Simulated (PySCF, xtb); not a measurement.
Acid–base and redox partners of COC=O. Gas-phase values, no solvent. One relaxed conformer stands for each flexible species; it need not be the lowest. Strings in code marks are SMILES.

Quantity: gas-phase deprotonation enthalpy at 298 K, in kcal/mol. Thermal and zero-point terms are GFN2-xTB rigid-rotor harmonic values (xtb). Levels without diffuse functions put anions too high.

Level 1: r2SCAN-D4/def2-TZVPD (PySCF)
Level 2: M06-2X/6-31G* // r2SCAN-D4/def2-TZVPD (PySCF)
Level 3: PBE/6-31G* // r2SCAN-D4/def2-TZVPD (PySCF)
Level 4: HF/3-21G // r2SCAN-D4/def2-TZVPD (PySCF)

```tsv
species	level 1	level 2	level 3	level 4
proton removed from C1: `[CH2-]OC=O` (not the most acidic site)	397.1	415.6	412.0	424.8
```
